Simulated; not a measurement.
Nudged elastic band run: B$_{2}$H$_{2}$O

Input file:

```yaml
crystal:
  periodic: [false, false, false]
  atoms:
    - { symbol: B, position_ang: [-0.723397, -0.148459, -0.353624] }
    - { symbol: B, position_ang: [0.640548, 0.479453, 0.173829] }
    - { symbol: O, position_ang: [0.214386, -0.856486, 0.465241] }
    - { symbol: H, position_ang: [-1.753413, -0.514194, -0.795342] }
    - { symbol: H, position_ang: [1.621876, 1.039686, 0.509896] }
basis:
  gaussian: { orbitals: "6-31G" }
hamiltonian:
  xc: b3lyp
  dispersion: d4
neb:
  order_check: false
  images: 7
  f_tol: 0.03
  max_iterations: 60
  spring: 0.1
  final_atoms:
    - { symbol: B, position_ang: [-0.29287352, 0.11360626, -0.21228383] }
    - { symbol: B, position_ang: [-0.40300469, 1.75389475, -0.92583208] }
    - { symbol: O, position_ang: [0.84280341, -0.1225245, 0.52967823] }
    - { symbol: H, position_ang: [-1.12161042, -0.75064157, -0.34183154] }
    - { symbol: H, position_ang: [0.97468523, -0.99433494, 0.95026921] }
  initial_path:
    images:
      - { positions_ang: [[-0.723397, -0.148459, -0.353624], [0.640548, 0.479453, 0.173829], [0.214386, -0.856486, 0.465241], [-1.753413, -0.514194, -0.795342], [1.621876, 1.039686, 0.509896]] }
      - { positions_ang: [[-0.71327309, -0.12706364, -0.35636341], [0.60525658, 0.57608382, 0.11496003], [0.2610499, -0.74866465, 0.4487262], [-1.71710936, -0.56148193, -0.75570408], [1.56407597, 0.8611264, 0.54838126]] }
      - { positions_ang: [[-0.70314919, -0.10566828, -0.35910282], [0.56996515, 0.67271463, 0.05609106], [0.3077138, -0.64084329, 0.4322114], [-1.68080571, -0.60876986, -0.71606616], [1.50627595, 0.6825668, 0.58686652]] }
      - { positions_ang: [[-0.69302528, -0.08427292, -0.36184223], [0.53467373, 0.76934545, -0.0027779], [0.3543777, -0.53302194, 0.41569659], [-1.64450207, -0.65605779, -0.67642824], [1.44847592, 0.5040072, 0.62535178]] }
      - { positions_ang: [[-0.68290138, -0.06287756, -0.36458164], [0.4993823, 0.86597626, -0.06164687], [0.4010416, -0.42520058, 0.39918179], [-1.60819843, -0.70334572, -0.63679032], [1.3906759, 0.3254476, 0.66383704]] }
      - { positions_ang: [[-0.58539441, -0.01875661, -0.32650719], [0.27378556, 1.08795588, -0.27769317], [0.51148205, -0.34953156, 0.4318059], [-1.48655143, -0.71516968, -0.56305063], [1.28667823, -0.00449803, 0.73544509]] }
      - { positions_ang: [[-0.48788745, 0.02536435, -0.28843273], [0.04818881, 1.3099355, -0.49373948], [0.6219225, -0.27386254, 0.46443001], [-1.36490443, -0.72699364, -0.48931093], [1.18268056, -0.33444367, 0.80705313]] }
      - { positions_ang: [[-0.39038049, 0.0694853, -0.25035828], [-0.17740794, 1.53191513, -0.70978578], [0.73236296, -0.19819352, 0.49705412], [-1.24325742, -0.73881761, -0.41557123], [1.0786829, -0.6643893, 0.87866117]] }
      - { positions_ang: [[-0.29287352, 0.11360626, -0.21228383], [-0.40300469, 1.75389475, -0.92583208], [0.84280341, -0.1225245, 0.52967823], [-1.12161042, -0.75064157, -0.34183154], [0.97468523, -0.99433494, 0.95026921]] }
```

Command:

```bash
$ dft run input.yaml --threads 1 --pin off --max-ram 2048MiB --backend cpu --events-out ev --progress --plain --runs-dir out
```

Output, in part (warnings, iteration lines, the closing report on the highest movable image, with atoms numbered from 0):

```
NEB end point (image 0): max|allowed force component| = 3.295e-3 eV/Å (the criterion of neb.relax_end_points is 1.000e-2)
NEB end point (image 8): max|allowed force component| = 2.110e-3 eV/Å (the criterion of neb.relax_end_points is 1.000e-2)
NEB iter   1: max|band force component| = 4.275e1 eV/Å  barrier→ = 10.8562 eV  barrier← = 7.5728 eV  Δτ_max = 0.1992 Å  (283 SCF iters)
NEB iter   2: max|band force component| = 5.709e0 eV/Å  barrier→ = 4.6444 eV  barrier← = 1.3610 eV  Δτ_max = 0.1480 Å  (191 SCF iters)
NEB iter   3: max|band force component| = 3.085e0 eV/Å  barrier→ = 4.1395 eV  barrier← = 0.8561 eV  Δτ_max = 0.1777 Å  (190 SCF iters)
NEB iter   4: max|band force component| = 1.356e0 eV/Å  barrier→ = 3.9896 eV  barrier← = 0.7062 eV  Δτ_max = 0.1915 Å  (198 SCF iters)
NEB iter   5: max|band force component| = 3.133e0 eV/Å  barrier→ = 4.0695 eV  barrier← = 0.7861 eV  Δτ_max = 0.0952 Å  (198 SCF iters)
NEB iter   6: max|band force component| = 8.747e-1 eV/Å  barrier→ = 3.9149 eV  barrier← = 0.6316 eV  Δτ_max = 0.1863 Å  (186 SCF iters)
NEB iter   7: max|band force component| = 6.922e-1 eV/Å  barrier→ = 3.9121 eV  barrier← = 0.6287 eV  Δτ_max = 0.1864 Å  (190 SCF iters)
NEB iter   8: max|band force component| = 8.650e-1 eV/Å  barrier→ = 3.8810 eV  barrier← = 0.5976 eV  Δτ_max = 0.0941 Å  (202 SCF iters)
NEB iter   9: max|band force component| = 1.285e0 eV/Å  barrier→ = 3.8623 eV  barrier← = 0.5789 eV  Δτ_max = 0.0480 Å  (192 SCF iters)
NEB iter  10: max|band force component| = 6.852e-1 eV/Å  barrier→ = 3.8571 eV  barrier← = 0.5737 eV  Δτ_max = 0.0483 Å  (187 SCF iters)
NEB iter  11: max|band force component| = 5.212e-1 eV/Å  barrier→ = 3.8530 eV  barrier← = 0.5696 eV  CI = image 6  Δτ_max = 0.0977 Å  (192 SCF iters)
NEB iter  12: max|band force component| = 8.172e-1 eV/Å  barrier→ = 3.8653 eV  barrier← = 0.5819 eV  CI = image 6  Δτ_max = 0.0481 Å  (187 SCF iters)
NEB iter  13: max|band force component| = 1.035e-1 eV/Å  barrier→ = 3.8625 eV  barrier← = 0.5791 eV  CI = image 6  Δτ_max = 0.0287 Å  (192 SCF iters)
NEB iter  14: max|band force component| = 1.208e-1 eV/Å  barrier→ = 3.8616 eV  barrier← = 0.5782 eV  CI = image 6  Δτ_max = 0.0143 Å  (181 SCF iters)
NEB iter  15: max|band force component| = 2.972e-2 eV/Å  barrier→ = 3.8615 eV  barrier← = 0.5781 eV  CI = image 6  Δτ_max = 0.0000 Å  (329 SCF iters)
Total energy: -3426.97467664 eV, -125.9389964797 hartree
Atom 0 at    -0.401660     0.052210    -0.247289 Å, force    -0.000651     0.007329    -0.004062 eV/Å
Atom 1 at    -0.228484     1.746810    -0.829855 Å, force    -0.001075    -0.006274     0.001859 eV/Å
Atom 2 at     0.602393    -0.402338     0.536898 Å, force     0.002978    -0.002805     0.004693 eV/Å
Atom 3 at    -1.325441    -0.686740    -0.490478 Å, force     0.000103     0.000513    -0.000200 eV/Å
Atom 4 at     1.353192    -0.709942     1.030723 Å, force    -0.001354     0.001238    -0.002290 eV/Å
Dipole moment:     0.305339    -0.513465     0.349358 e Å
```

It converged. The profile has 2 maxima (images 3, 6) with wells between them (image 5): this band takes more than one step, which may be the mechanism or a detour left from its start path. Neighbouring images differ by up to 1.8 eV, so the band resolves the path poorly. Another band between the same ends (7 images) ends at a top of the same energy, where a vibrational analysis finds 1 clearly imaginary mode. The orbitals stay closed-shell, which can raise the energy where a bond breaks towards radicals; this wasn't checked here. Limits of this set-up: no polarisation functions.

Final band (atoms are numbered from 1 in the order of the input):

```tsv
image	path coordinate (Å)	energy (eV)	B2–O3 (Å)	B2–H5 (Å)	O3–H5 (Å)
0	0.00	0.00	1.43	1.18	2.36
1	0.51	0.91	1.57	1.15	1.95
2	1.03	2.71	1.89	1.27	1.56
3	1.55	3.62	2.09	1.72	1.07
4	2.08	3.39	2.49	2.40	0.99
5	2.62	3.35	2.84	3.03	0.97
6	3.15	3.86	2.68	3.46	0.95
7	3.53	3.46	2.53	3.50	0.97
8	3.92	3.28	2.68	3.60	0.98
```

Run time: 3 min on 1 thread of Intel(R) Xeon(R) Processor @ 2.50GHz (Skylake/Cascade Lake), on a shared host, peak memory 0.095 GiB.
